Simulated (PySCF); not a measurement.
Species: C5H (doublet state).
Structure used (PBE0-D3(BJ)/def2-SVP), in Å, numbered top down from 1:
```xyz
6
C5H angstrom
C     -0.723    0.342   -0.734
C     -1.492    0.970   -1.438
C     -2.368    1.684   -2.238
C     -3.627    1.854   -2.804
C     -2.645    2.757   -3.072
H     -0.041   -0.211   -0.113
```

Identity: `C#C[C]1C#C1` [radical].

Method used: UKS B3LYP, IGLO-III on C, pcH-1 on H, non-relativistic, mean-field spin-orbit, GIAO in PySCF 2.14.0. Isolated species at its PBE0-D3(BJ)/def2-SVP geometry, gas phase. The SCF solution wasn't tested for stability.

The isotropic 13C couplings, averaged over equivalent nuclei, are +406.6, -30.5, +16.4, -2.6 MHz. Assign them to C1; C2; C3; C4/C5.

```csv
site,a_iso (MHz),ρ(0) (bohr⁻³),position,distance from C3 (Å),spin population,largest |T| (MHz)
C1,+16.4,+0.0146,a main spin site,2.60,+0.20,30.5
C2,-30.5,-0.0272,1 bond from C1,1.39,-0.11,11.8
C3,-2.6,-0.0023,largest spin population,0.00,+0.31,68.3
C4/C5,+406.6,+0.3617,a main spin site,1.39,+0.30,52.1
```

ρ(0) is the spin density at the nucleus and T the dipolar tensor; entries for several nuclei are means. The largest Mulliken spin populations are on C3 (+0.31), C5 (+0.31), C4 (+0.30) and C1 (+0.20). Four atoms exceed +0.15. The positive populations add up to 1.12 and the negative ones to -0.12, together 2S = 1. Main spin sites, with 60 % or more of the largest population: C1, C3, C4, C5; positions count bonds from the nearest.

β density exceeds α density at some nuclei, such as C2 (-0.0272), H6 (-0.0036) and C3 (-0.0023), spin density in bohr⁻³. In a single determinant that takes different orbitals for the two spins, that is spin polarisation.

Means are taken over nuclei equivalent by connectivity, which assumes that they swap fast.

C3, the radical centre as drawn in `C#C[C]1C#C1`, holds a spin population of +0.31 out of 1.

Run time: the PySCF run behind this (6 atoms in its input) needed 18 s of wall time on one thread of Intel Xeon Platinum 8488C, with a peak memory of 0.73 GiB. The host was shared, so the time is rough.
